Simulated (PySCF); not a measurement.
Gas-phase reaction: C4H8 (1-butene) → 2 C2H2 (acetylene) + 2 H2

Method: PySCF energies (xtb for GFN2) plus ideal-gas RRHO corrections (1 bar). Table values come from the NASA 1993 polynomials. S°(298 K) at PBE0/def2-TZVP differs from the NASA 1993 table for C4H8 (1-butene) (-15 J/mol/K); whether the harmonic model or the table's entry is off was not settled. † marks an energy on the PBE0/def2-TZVP geometry and frequencies; other levels use their own. All species are closed-shell singlets. The harmonic model lacks anharmonicity and excited electronic states, which grow with temperature; levels with a mode under 35 cm⁻¹ are left out. Internal rotation in C4H8 (1-butene) is treated as a harmonic vibration of one conformer, which makes the entropy rough.

log10 K (1 bar standard state):

```tsv
T (K)	table	BLYP/def2-TZVP†	GFN2-xTB	PBE/def2-SVP	PBE0/def2-SVP†
500	-28.9	-22.3	-34.5	-36.2	-39.6
600	-20.7	-15.1	-25.2	-26.7	-29.6
800	-10.4	-6.1	-13.6	-14.8	-16.9
1600	5.1	7.5	3.8	3.1	2.1
1800	6.8	9.0	5.7	5.0	4.2
```
Ten kJ in ΔG° is worth 1.04 decades in K at 500 K and 0.29 at 1800 K.
